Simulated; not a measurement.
1T (CdI2-type) VS2 was calculated with r²SCAN+rVV10 (PAW).

Numerical settings: plane-wave cutoff 560 eV, 18×18×10 k mesh (along the axes of the cell as run), Fermi–Dirac smearing 0.05 eV, spin-polarised start, scalar-relativistic PAW data made under PBE.

Computed at the level's own relaxed cell.

Question: Estimate the equilibrium volume per atom and bulk modulus B0 that the calculation returns.

Answer: 
equilibrium volume per atom: 17.58 Å³/atom
bulk modulus B0: 34.3 GPa

The run finds no gap.

Note: the magnetic order was assumed, not searched for or taken from measurement; the relaxation could not lower the start's symmetry, so the cell can be a saddle point above a distorted one; the bulk modulus comes from volumes at which shape and atoms were relaxed.

Computing time: roughly 60 core-minutes.
